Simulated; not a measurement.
We consider pyrite RuS₂, described by r²SCAN-D4 (plane waves, PAW). At this level an interatomic distance lies near a switch of the D4 dispersion term, which can move the cell.

Numerical settings: plane-wave cutoff 560 eV, 6×6×6 k mesh, Fermi–Dirac smearing 0.01 eV, no spin polarisation, scalar-relativistic PAW data made under PBE.

Response to compression and expansion:

Shape and atoms are relaxed at each volume.

| V (Å³/atom) | P (GPa) | direct gap at Γ (eV) | smallest gap on the k mesh (eV) |
|---|---|---|---|
| 14.164 | 8.48 | 1.162 | 0.885 |
| 14.459 | 3.99 | 1.158 | 0.893 |
| 14.754 | 0.00 | 1.153 | 0.900 |
| 15.049 | -3.55 | 1.147 | 0.905 |
| 15.344 | -6.69 | 1.143 | 0.911 |

The fundamental gap (0.89 eV at the equilibrium volume, with added k points) lies elsewhere than Γ–Γ.

Note: the bulk modulus comes from volumes at which shape and atoms were relaxed.

Spin–orbit coupling is not included.

The program is a quantum-chemistry and plane-wave code.
